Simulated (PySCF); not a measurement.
PySCF job for Na₂, SMILES [Na][Na], r2SCAN/def2-TZVPD. Coordinates come from a PBE-D3(BJ)/def2-TZVPD optimisation.

```python
import numpy as np
from pyscf import gto, scf, dft, lo
from pyscf.data import radii
from pyscf.prop.polarizability import rks as pol

mol = gto.M(
    atom='''
    Na    0.00000000    0.00000000   -1.54714653
    Na    0.00000000    0.00000000    1.54714653
    ''',
    basis='def2-TZVPD',
    charge=0,
    spin=0,
    symmetry=True,
    symmetry_subgroup='D2h',
    max_memory=1600,
    verbose=4,
)
mf = dft.RKS(mol, xc='r2scan').density_fit(auxbasis='def2-universal-jkfit')
mf.grids.level = 4
mf.conv_tol = 1e-10
mf.max_cycle = 100
mf.kernel()
mf.analyze()

# [left out here: the lines that compute and print the populations, bond orders and multipoles]
```

Program output:

```
PySCF version 2.14.0

[INPUT] verbose = 4
[INPUT] num. atoms = 2
[INPUT] num. electrons = 22
[INPUT] charge = 0
[INPUT] spin (= nelec alpha-beta = 2S) = 0
[INPUT] symmetry True subgroup D2h
[INPUT] Mole.unit = angstrom
[INPUT] Symbol           X                Y                Z      unit          X                Y                Z       unit  Magmom
[INPUT]  1 Na     0.000000000000   0.000000000000  -1.547146530000 AA    0.000000000000   0.000000000000  -2.923683216271 Bohr   0.0
[INPUT]  2 Na     0.000000000000   0.000000000000   1.547146530000 AA    0.000000000000   0.000000000000   2.923683216271 Bohr   0.0

nuclear repulsion = 20.6930763440099
point group symmetry = Dooh, use subgroup D2h
symmetry origin: [0. 0. 0.]
symmetry axis x: [1. 0. 0.]
symmetry axis y: [0. 1. 0.]
symmetry axis z: [0. 0. 1.]
num. orbitals of irrep Ag = 16
num. orbitals of irrep B1g = 3
num. orbitals of irrep B2g = 8
num. orbitals of irrep B3g = 8
num. orbitals of irrep Au = 3
num. orbitals of irrep B1u = 16
num. orbitals of irrep B2u = 8
num. orbitals of irrep B3u = 8
number of shells = 26
number of NR pGTOs = 112
number of NR cGTOs = 70
basis = def2-TZVPD
ecp = {}


[settings echo left out]
init E= -324.493060832845
HOMO (Ag) = -0.134213160050197  LUMO (B1u) = -0.0712357771204859  gap/eV = 1.71370
cycle= 1 E= -324.508251198815  delta_E= -0.0152  |g|= 0.112  |ddm|= 0.947
HOMO (Ag) = -0.105437739227793  LUMO (B1u) = -0.0538246057787024  gap/eV = 1.40446
cycle= 2 E= -324.509928846824  delta_E= -0.00168  |g|= 0.0728  |ddm|= 0.206
HOMO (Ag) = -0.113475078302983  LUMO (B1u) = -0.0584162139203492  gap/eV = 1.49823
cycle= 3 E= -324.510851535055  delta_E= -0.000923  |g|= 0.00296  |ddm|= 0.0599
HOMO (Ag) = -0.114405438978302  LUMO (B1u) = -0.0590718384272684  gap/eV = 1.50570
cycle= 4 E= -324.51085421427  delta_E= -2.68e-06  |g|= 0.00148  |ddm|= 0.00525
HOMO (Ag) = -0.114296645835585  LUMO (B1u) = -0.0590397899130926  gap/eV = 1.50362
cycle= 5 E= -324.510854693349  delta_E= -4.79e-07  |g|= 0.000156  |ddm|= 0.00284
HOMO (Ag) = -0.114289847464591  LUMO (B1u) = -0.0590549288600064  gap/eV = 1.50302
cycle= 6 E= -324.510854714454  delta_E= -2.11e-08  |g|= 2.48e-05  |ddm|= 0.00133
HOMO (Ag) = -0.114301694344906  LUMO (B1u) = -0.0590643087115055  gap/eV = 1.50309
cycle= 7 E= -324.510854714783  delta_E= -3.29e-10  |g|= 2.43e-06  |ddm|= 5.61e-05
HOMO (Ag) = -0.114300956677188  LUMO (B1u) = -0.0590638787431566  gap/eV = 1.50308
cycle= 8 E= -324.510854714786  delta_E= -2.9e-12  |g|= 1.78e-07  |ddm|= 5.55e-06
HOMO (Ag) = -0.114301038684122  LUMO (B1u) = -0.0590639646850084  gap/eV = 1.50308
Extra cycle  E= -324.510854714785  delta_E= 4.55e-13  |g|= 1.2e-07  |ddm|= 9.61e-07
converged SCF energy = -324.510854714785
**** SCF Summaries ****
Total Energy =                        -324.510854714785069
Nuclear Repulsion Energy =              20.693076344009899
One-electron Energy =                 -497.304107716161411
Two-electron Energy =                  152.100176657366433
Two-electron Coulomb Energy =          180.886834864001457
DFT Exchange-Correlation Energy =      -28.786658206635028
HOMO-LUMO gap [eV] =                     1.503077343205182
Wave-function symmetry = Ag
occupancy for each irrep:     Ag  B1g  B2g  B3g   Au  B1u  B2u  B3u
                               4    0    1    1    0    3    1    1
**** MO energy ****
MO #1 (B1u #1), energy= -38.2268092586332 occ= 2
MO #2 (Ag #1), energy= -38.2267906474078 occ= 2
MO #3 (Ag #2), energy= -2.15554280030153 occ= 2
MO #4 (B1u #2), energy= -2.15541954912095 occ= 2
MO #5 (Ag #3), energy= -1.0770589066239 occ= 2
MO #6 (B2u #1), energy= -1.07620997492332 occ= 2
MO #7 (B3u #1), energy= -1.07620997492332 occ= 2
MO #8 (B2g #1), energy= -1.07598906450914 occ= 2
MO #9 (B3g #1), energy= -1.07598906450914 occ= 2
MO #10 (B1u #3), energy= -1.07508328756272 occ= 2
MO #11 (Ag #4), energy= -0.114301038684122 occ= 2
MO #12 (B1u #4), energy= -0.0590639646850084 occ= 0
MO #13 (B2u #2), energy= -0.0306314835556949 occ= 0
MO #14 (B3u #2), energy= -0.0306314835556947 occ= 0
MO #15 (Ag #5), energy= -0.00714863488221695 occ= 0
MO #16 (B2g #2), energy= 0.0195844549689084 occ= 0
MO #17 (B3g #2), energy= 0.0195844549689088 occ= 0
MO #18 (Ag #6), energy= 0.0455799469142688 occ= 0
MO #19 (B1u #5), energy= 0.0461957347677364 occ= 0
MO #20 (B2u #3), energy= 0.0622607646454485 occ= 0
MO #21 (B3u #3), energy= 0.0622607646454485 occ= 0
MO #22 (Ag #7), energy= 0.0684282598003705 occ= 0
MO #23 (B2g #3), energy= 0.0780814877189719 occ= 0
MO #24 (B3g #3), energy= 0.0780814877189748 occ= 0
MO #25 (B1u #6), energy= 0.0926207053194519 occ= 0
MO #26 (B1u #7), energy= 0.114650890554441 occ= 0
MO #27 (Ag #8), energy= 0.163140908375198 occ= 0
MO #28 (B1g #1), energy= 0.163149993578884 occ= 0
MO #29 (B2u #4), energy= 0.165409254780899 occ= 0
MO #30 (B3u #4), energy= 0.165409254780899 occ= 0
MO #31 (Ag #9), energy= 0.168679360099494 occ= 0
MO #32 (B2u #5), energy= 0.209552557976692 occ= 0
MO #33 (B3u #5), energy= 0.209552557976691 occ= 0
MO #34 (B2g #4), energy= 0.224676786275792 occ= 0
MO #35 (B3g #4), energy= 0.2246767862758 occ= 0
MO #36 (B1u #8), energy= 0.230286259217794 occ= 0
MO #37 (Au #1), energy= 0.230293076142809 occ= 0
MO #38 (B1u #9), energy= 0.253766293358739 occ= 0
MO #39 (Ag #10), energy= 0.292972902120966 occ= 0
MO #40 (B2g #5), energy= 0.334175999564027 occ= 0
MO #41 (B3g #5), energy= 0.334175999564024 occ= 0
MO #42 (B1u #10), energy= 0.508527838095739 occ= 0
MO #43 (B1g #2), energy= 1.06445592118454 occ= 0
MO #44 (Ag #11), energy= 1.06447531723699 occ= 0
MO #45 (Au #2), energy= 1.08333726538364 occ= 0
MO #46 (B1u #11), energy= 1.08335754322146 occ= 0
MO #47 (B2u #6), energy= 1.093897897807 occ= 0
MO #48 (B3u #6), energy= 1.093897897807 occ= 0
MO #49 (B2g #6), energy= 1.09915876200749 occ= 0
MO #50 (B3g #6), energy= 1.09915876200749 occ= 0
MO #51 (Ag #12), energy= 1.1094824119033 occ= 0
MO #52 (B1u #12), energy= 1.11691942859305 occ= 0
MO #53 (B2u #7), energy= 1.23918192629035 occ= 0
MO #54 (B3u #7), energy= 1.23918192629035 occ= 0
MO #55 (B2g #7), energy= 1.25604770059515 occ= 0
MO #56 (B3g #7), energy= 1.25604770059514 occ= 0
MO #57 (B1u #13), energy= 1.31873808054301 occ= 0
MO #58 (Ag #13), energy= 1.3345230968912 occ= 0
MO #59 (Ag #14), energy= 3.42712127777812 occ= 0
MO #60 (B1u #14), energy= 3.73551423520719 occ= 0
MO #61 (Ag #15), energy= 5.69838515399866 occ= 0
MO #62 (B1g #3), energy= 5.69838649258678 occ= 0
MO #63 (B1u #15), energy= 5.70629786967495 occ= 0
MO #64 (Au #3), energy= 5.70629909646549 occ= 0
MO #65 (B2u #8), energy= 5.71234421159278 occ= 0
MO #66 (B3u #8), energy= 5.71234421159277 occ= 0
MO #67 (B2g #8), energy= 5.71393135823337 occ= 0
MO #68 (B3g #8), energy= 5.71393135823337 occ= 0
MO #69 (B1u #16), energy= 5.72200496720064 occ= 0
MO #70 (Ag #16), energy= 5.73213971313237 occ= 0
 ** Mulliken pop on meta-lowdin orthogonal AOs  **
 ** Mulliken pop  **
pop of  0 Na 1s           1.99997
pop of  0 Na 2s           1.99979
pop of  0 Na 3s           0.98908
pop of  0 Na 4s           0.00056
pop of  0 Na 5s           0.00038
pop of  0 Na 2px          1.99970
pop of  0 Na 2py          1.99970
pop of  0 Na 2pz          1.99964
pop of  0 Na 3px          0.00012
pop of  0 Na 3py          0.00012
pop of  0 Na 3pz          0.00637
pop of  0 Na 4px          0.00001
pop of  0 Na 4py          0.00001
pop of  0 Na 4pz          0.00044
pop of  0 Na 5px          0.00015
pop of  0 Na 5py          0.00015
pop of  0 Na 5pz          0.00302
pop of  0 Na 6px          0.00000
pop of  0 Na 6py          0.00000
pop of  0 Na 6pz          0.00032
pop of  0 Na 3dxy         0.00000
pop of  0 Na 3dyz         0.00001
pop of  0 Na 3dz^2        0.00038
pop of  0 Na 3dxz         0.00001
pop of  0 Na 3dx2-y2      0.00000
pop of  0 Na 4dxy         0.00000
pop of  0 Na 4dyz         0.00001
pop of  0 Na 4dz^2        0.00005
pop of  0 Na 4dxz         0.00001
pop of  0 Na 4dx2-y2      0.00000
pop of  0 Na 5dxy         0.00000
pop of  0 Na 5dyz         0.00001
pop of  0 Na 5dz^2        0.00001
pop of  0 Na 5dxz         0.00001
pop of  0 Na 5dx2-y2      0.00000
pop of  1 Na 1s           1.99997
pop of  1 Na 2s           1.99979
pop of  1 Na 3s           0.98908
pop of  1 Na 4s           0.00056
pop of  1 Na 5s           0.00038
pop of  1 Na 2px          1.99970
pop of  1 Na 2py          1.99970
pop of  1 Na 2pz          1.99964
pop of  1 Na 3px          0.00012
pop of  1 Na 3py          0.00012
pop of  1 Na 3pz          0.00637
pop of  1 Na 4px          0.00001
pop of  1 Na 4py          0.00001
pop of  1 Na 4pz          0.00044
pop of  1 Na 5px          0.00015
pop of  1 Na 5py          0.00015
pop of  1 Na 5pz          0.00302
pop of  1 Na 6px          0.00000
pop of  1 Na 6py          0.00000
pop of  1 Na 6pz          0.00032
pop of  1 Na 3dxy         0.00000
pop of  1 Na 3dyz         0.00001
pop of  1 Na 3dz^2        0.00038
pop of  1 Na 3dxz         0.00001
pop of  1 Na 3dx2-y2      0.00000
pop of  1 Na 4dxy         0.00000
pop of  1 Na 4dyz         0.00001
pop of  1 Na 4dz^2        0.00005
pop of  1 Na 4dxz         0.00001
pop of  1 Na 4dx2-y2      0.00000
pop of  1 Na 5dxy         0.00000
pop of  1 Na 5dyz         0.00001
pop of  1 Na 5dz^2        0.00001
pop of  1 Na 5dxz         0.00001
pop of  1 Na 5dx2-y2      0.00000
 [note: PySCF takes these on meta-Lowdin orbitals]
 ** Mulliken atomic charges  **
charge of    0Na =      0.00000
charge of    1Na =     -0.00000
Dipole moment(X, Y, Z, Debye):  0.00000,  0.00000,  0.00000
Mulliken charges [-0. -0.] spin [0. 0.]
lowdin charges [ 0. -0.] spin [0. 0.]
meta_lowdin charges [ 0. -0.] spin [0. 0.]
IAO charges [ 0. -0.] spin [0. 0.]
bond order Na1-Na2: Mayer 0.992, Wiberg (Lowdin) 1.060
dipole / D [0. 0. 0.] traceless quadrupole (Buckingham) / D A [[-6.8178  0.      0.    ]
 [ 0.     -6.8178  0.    ]
 [ 0.      0.     13.6356]]
ESP charges [ 0. -0.]
Isotropic polarizability 265.262658229
Polarizability anisotropy 153.25770335
```

The run converged.

Cost: roughly 10 core-seconds.
